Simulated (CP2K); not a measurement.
# C2H5NO (Acetaldoxime) at GFN1-xTB

What is the vertical ionisation energy of C2H5NO (Acetaldoxime) at GFN1-xTB? 

Program for the calculation: CP2K 2026.2.

5 further runs of the same task are left out: 4 that didn't finish, 1 set aside as unsound or not needed.

**1. The structure to begin with**

C2H5NO has 9 atoms, charge 0, and is taken as a singlet. SMILES: `C/C=N/O`. Geometry: relaxed at PBE0-D4/def2-TZVP. This is one conformer, not always the lowest.

Bond lengths: C1–C2 1.484 Å, C2–N3 1.265 Å, N3–O4 1.386 Å, C1–H5 1.094 Å, C1–H6 1.090 Å, C1–H7 1.094 Å, C2–H8 1.092 Å, O4–H9 0.961 Å. Some angles: C1–C2–N3 120.1°, C2–N3–O4 111.8°, C1–C2–H8 119.8°, N3–C2–H8 120.1°, C2–C1–H5 110.7°, C2–C1–H6 110.4°, C2–C1–H7 110.7°, N3–O4–H9 102.9°, H5–C1–H6 109.0°, H5–C1–H7 107.0°.

**2. A single-point energy at GFN1-xTB**

molecule.xyz

```xyz
9

C     -0.999280     0.587920     0.688160
C     -0.158930    -0.219510    -0.230580
N      1.101880    -0.122630    -0.187900
O      1.712900    -0.949740    -1.116540
H     -1.619700    -0.060530     1.313900
H     -0.373670     1.207730     1.329990
H     -1.679180     1.232480     0.123170
H     -0.631750    -0.898110    -0.944170
H      2.647720    -0.777630    -0.976020
```

mol.inp

```
&GLOBAL
    PROJECT_NAME mol
    RUN_TYPE ENERGY
    PRINT_LEVEL MEDIUM
&END GLOBAL
&FORCE_EVAL
    METHOD QUICKSTEP
    &DFT
        CHARGE 0
        MULTIPLICITY 1
        &QS
            METHOD XTB
            EPS_DEFAULT 1.0E-10
            &XTB
                GFN_TYPE 1
                CHECK_ATOMIC_CHARGES F
            &END XTB
        &END QS
        &POISSON
            PERIODIC NONE
            POISSON_SOLVER ANALYTIC
        &END POISSON
        &SCF
            SCF_GUESS ATOMIC
            EPS_SCF 1.0E-07
            MAX_SCF 80
            ADDED_MOS 4
            &DIAGONALIZATION
                ALGORITHM STANDARD
            &END DIAGONALIZATION
            &MIXING
                METHOD BROYDEN_MIXING
                ALPHA 0.2
                NBUFFER 8
            &END MIXING
        &END SCF
        &PRINT
            &MOMENTS
                PERIODIC F
                REFERENCE COM
                MAX_MOMENT 1
            &END MOMENTS
            &MO ON
                ENERGIES T
                OCCUPATION_NUMBERS T
                NDIGITS 6
                &EACH
                    QS_SCF 0
                &END EACH
                ADD_LAST NUMERIC
            &END MO
            &HIRSHFELD OFF
            &END HIRSHFELD
        &END PRINT
    &END DFT
    &SUBSYS
        &CELL
            ABC [angstrom] 14.3 12.2 12.4
            PERIODIC NONE
        &END CELL
        &TOPOLOGY
            COORD_FILE_NAME molecule.xyz
            COORD_FILE_FORMAT XYZ
            &CENTER_COORDINATES
            &END CENTER_COORDINATES
        &END TOPOLOGY
    &END SUBSYS
&END FORCE_EVAL
```

Run with:

```
$ OMP_NUM_THREADS=1 cp2k.psmp -i mol.inp > mol.out 2>&1
```

Log:

```text
CP2K| version string:                                       CP2K version 2026.2
[...]
 GLOBAL| Method name                                                        CP2K
[...]
 GLOBAL| Run type                                                         ENERGY
[...]
                             - Atoms:                                          9
[...]
                             - Spherical basis functions:                     26
[...]
 Number of electrons:                                                         24
[...]
     1 NoMix/Diag. 0.20E+00    0.0     0.71411725       -14.6442146990 -1.46E+01
[...]
    33 Broy./Diag. 0.20E+00    0.0     0.00000008       -14.7399079812  5.99E-08
  *** SCF run converged in    33 steps ***
[...]
 TB_DIPOLE| Moment [Debye]         -0.40812651       0.75984368       0.84553572
 TB_DIPOLE| Derivative [a.u.]       0.00000000       0.00000000       0.00000000
[...]
 ENERGY| Total FORCE_EVAL ( QS ) energy [hartree]            -14.739907981153584
[...]
```

It took 0.31 s on 1 thread of Arm Neoverse V2, shared host.

**3. The doublet cation, same level**

molecule.xyz is that of step 2.

molecule.inp

```
&GLOBAL
 PROJECT_NAME molecule
 RUN_TYPE ENERGY
 PRINT_LEVEL MEDIUM
&END GLOBAL

&FORCE_EVAL
 METHOD Quickstep
 &DFT
  CHARGE 1
  MULTIPLICITY 2
  LSD T
  &QS
   METHOD XTB
   EPS_DEFAULT 1.0E-10
   &XTB
    GFN_TYPE 1
    CHECK_ATOMIC_CHARGES F
   &END XTB
  &END QS
  &POISSON
   PERIODIC NONE
   POISSON_SOLVER ANALYTIC
  &END POISSON
  &SCF
   SCF_GUESS ATOMIC
   EPS_SCF 1.0E-07
   MAX_SCF 80
   ADDED_MOS 4
   &DIAGONALIZATION
    ALGORITHM STANDARD
   &END DIAGONALIZATION
   &MIXING
    METHOD BROYDEN_MIXING
    ALPHA 0.2
    NBUFFER 8
   &END MIXING
  &END SCF
  &PRINT
   &MOMENTS
    PERIODIC F
    REFERENCE COM
    MAX_MOMENT 1
   &END MOMENTS
   &MO ON
    ENERGIES T
    OCCUPATION_NUMBERS T
    NDIGITS 6
    &EACH
     QS_SCF 0
    &END EACH
    ADD_LAST NUMERIC
   &END MO
   &HIRSHFELD OFF
   &END HIRSHFELD
  &END PRINT
 &END DFT
 &SUBSYS
  &CELL
   ABC [angstrom] 14.3 12.2 12.4
   PERIODIC NONE
  &END CELL
  &TOPOLOGY
   COORD_FILE_NAME molecule.xyz
   COORD_FILE_FORMAT XYZ
   &CENTER_COORDINATES
   &END CENTER_COORDINATES
  &END TOPOLOGY
 &END SUBSYS
&END FORCE_EVAL
```

Run with:

```
$ OMP_NUM_THREADS=1 cp2k.psmp -i molecule.inp > molecule.out 2>&1
```

Log:

```text
CP2K| version string:                                       CP2K version 2026.2
[...]
 GLOBAL| Method name                                                        CP2K
[...]
 GLOBAL| Run type                                                         ENERGY
[...]
                             - Atoms:                                          9
[...]
                             - Spherical basis functions:                     26
[...]
 Number of electrons:                                                         12
[...]
     1 NoMix/Diag. 0.20E+00    0.0     0.53101007       -14.0270454836 -1.40E+01
[...]
    56 Broy./Diag. 0.20E+00    0.0     0.00000004       -14.1665142482 -1.67E-07
  *** SCF run converged in    56 steps ***
[...]
 TB_DIPOLE| Moment [Debye]         -1.60791068       1.17275556       1.35389108
 TB_DIPOLE| Derivative [a.u.]       0.00000000       0.00000000       0.00000000
[...]
 ENERGY| Total FORCE_EVAL ( QS ) energy [hartree]            -14.166514248211447
[...]
```

Run time: 0.35 s. Hardware: 1 thread of Arm Neoverse V2, shared host.

**4. Summary of results**

Level: GFN1-xTB.

```
                                                 quantity         value
                             singlet C2H5NO: total energy  -14.73991 Eh
singlet C2H5NO: dipole moment (from atomic charges alone)        1.21 D
                              singlet C2H5NO: HOMO energy     -11.81 eV
                              singlet C2H5NO: LUMO energy      -6.97 eV
                            singlet C2H5NO: HOMO–LUMO gap       4.84 eV
                        singlet C2H5NO: dispersion energy  -5.33 kJ/mol
                             doublet cation: total energy  -14.16651 Eh
       doublet cation: HOMO energy (highest over α and β)     -19.29 eV
        doublet cation: LUMO energy (lowest over α and β)     -19.29 eV
                        doublet cation: dispersion energy  -5.33 kJ/mol
       vertical ionisation energy (to the doublet cation)     15.603 eV
```

**Reading.** Removing an electron at fixed nuclei costs 15.60 eV (1505 kJ/mol). xTB total energies overstate such differences by several eV unless an empirical shift is taken off; none is applied here. The dipole (singlet C2H5NO) comes from point charges on the atoms alone, without atomic dipoles, so it is partial.
